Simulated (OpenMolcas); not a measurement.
# [NH2]− (SMILES [NH2-]): a chain of runs

We compute a single-point energy (HF/6-31G), then a single-point energy (FCI/6-31G) of [NH2]−. 

The results are computed with OpenMolcas 26.06.

## (1) The system as given

[NH2]−: 3 atoms, total charge -1, spin state singlet. SMILES: `[NH2-]`. The N1–H3 distance was set to 2.569 Å, away from the relaxed value. At this shape a bond of the SMILES string is far longer than usual.

Bond lengths: N1–H2 1.027 Å.

## (2) A single-point energy at HF/6-31G (run 1)

Contents of struct.xyz:

```xyz
3

N      1.557037     0.389794     0.908792
H      1.340337     1.393994     0.896092
H     -0.467700    -0.598200    -0.324700
```

Contents of step1.input:

```
&GATEWAY
 BasLib=$CurrDir
 Coord=struct.xyz
 Basis=6-31G
 Group=NoSym

&SEWARD

&SCF
 Charge=-1
 PrOrbitals=1 1
```

The basis set 6-31G is read from a file made from the Basis Set Exchange's data (not shown).

Run with:

```bash
$ export MOLCAS_MEM=1860
$ pymolcas step1.input > step1.log
```

Log:

```text
--- Start Module: gateway ---
[...]
--- Stop Module: gateway /rc=_RC_ALL_IS_WELL_ ---
--- Start Module: seward ---
[...]
      Basis functions           13
--- Stop Module: seward /rc=_RC_ALL_IS_WELL_ ---
--- Start Module: scf ---
[...]
       Convergence after  17 Iterations
[...]
::    Total SCF energy                                -55.3030289400
[...]
      Total spin, S                                     0.0000000000
[...]
      Total electronic charge=   10.000000
      Total            charge=   -1.000000
[...]
      Dipole Moment (debye):
      Origin of the operator (angstrom)=    1.4160    0.3908    0.8304
                   X=  5.2884E+00               Y=  4.6429E+00               Z=  3.4434E+00           Total=  7.8346E+00
      Center of Charge (angstrom)
[...]
--- Stop Module: scf /rc=_RC_ALL_IS_WELL_ ---
[...]
```

Wall time 1.6 s (1 thread of Arm Neoverse V1, shared host); peak memory 0.37 GiB.

## (3) A single-point energy at FCI/6-31G (run 2)

struct.xyz is that of step 2.

Contents of step2.inp:

```
>>> EXPORT MOLCAS_PRINT=2

&GATEWAY
  BASLIB = $CurrDir
  COORD = struct.xyz
  BASIS = 6-31G
  GROUP = NoSym

&SEWARD

&RASSCF
  FILEORB = $CurrDir/step1.ScfOrb
  SPIN = 1
  NACTEL = 8 0 0
  INACTIVE = 1
  RAS2 = 12
  CIROOT = 3 3 1
  ORBLISTING = Nothing
  CIONLY
```

The basis set 6-31G is read from a file made from the Basis Set Exchange's data (not shown).

Run with:

```bash
$ export MOLCAS_MEM=1860
$ pymolcas step2.inp > step2.log
```

Log:

```text
--- Start Module: gateway ---
[...]
--- Stop Module: gateway /rc=_RC_ALL_IS_WELL_ ---
--- Start Module: seward ---
[...]
      Basis functions           13
--- Stop Module: seward /rc=_RC_ALL_IS_WELL_ ---
--- Start Module: rasscf ---
[...]
      Number of active orbitals                 12
[...]
      Spin quantum number                      0.0
[...]
      Active orbitals                           12
[...]
      Number of CSFs                         70785
[...]
      Number of root(s) required                 3
[...]
      printout of CI-coefficients larger than  0.05 for root  1
      energy=     -55.461348
      conf/sym  111111111111     Coeff  Weight
             1  222200000000   0.80790 0.65270
             2  222ud0000000  -0.39751 0.15801
             6  222020000000  -0.32474 0.10545
            10  220220000000  -0.05776 0.00334
            20  2220ud000000   0.05140 0.00264
           108  222u0000d000   0.06131 0.00376
[...]
      Natural orbitals and occupation numbers for root  1
      sym 1:   1.981393   1.961142   1.969454   1.628147   0.376036   0.033485   0.021986   0.013160   0.008111   0.004620
               0.001720   0.000748
      Natural orbitals and occupation numbers for root  2
      sym 1:   1.984521   1.961954   0.992171   1.003301   1.972123   0.033474   0.009290   0.013612   0.020385   0.005004
               0.001635   0.002529
      Natural orbitals and occupation numbers for root  3
      sym 1:   1.987018   1.962862   0.992434   1.967953   1.005656   0.033507   0.009133   0.003774   0.012049   0.015519
               0.001607   0.008488
[...]
::    RASSCF root number  1 Total energy:    -55.46134757
::    RASSCF root number  2 Total energy:    -55.44587105
::    RASSCF root number  3 Total energy:    -55.34477871
[...]
      Total electronic charge=   10.000000
      Total            charge=   -1.000000
[...]
      Dipole Moment (debye):
      Origin of the operator (angstrom)=    1.4160    0.3908    0.8304
                   X=  7.0406E+00               Y=  5.3000E+00               Z=  4.4896E+00           Total=  9.8903E+00
      Center of Charge (angstrom)
[...]
--- Stop Module: rasscf /rc=_RC_ALL_IS_WELL_ ---
[...]
```

Wall time 7.5 s (1 thread of Arm Neoverse V1, shared host); peak memory 0.37 GiB.

The roots found:

```
excited state  energy (eV)
            1        0.421
            2        3.172
```

## (4) Summary of results

| quantity | value |
| --- | --- |
| run 1, HF/6-31G: total energy | -55.30303 Eh |
| run 1, HF/6-31G: HOMO energy | -0.46 eV |
| run 1, HF/6-31G: LUMO energy | 8.24 eV |
| run 1, HF/6-31G: HOMO–LUMO gap (to an unbound level, set by the basis) | 8.70 eV |
| run 2, FCI/6-31G: total energy | -55.46135 Eh |
| run 2, FCI/6-31G: lowest excitation energy within this active space | 0.42 eV |

What this shows: For an anion, states without diffuse functions may be basis-held continuum. Mulliken charges (run 2, FCI/6-31G) run from -0.87 on N1 to +0.06 on H2.
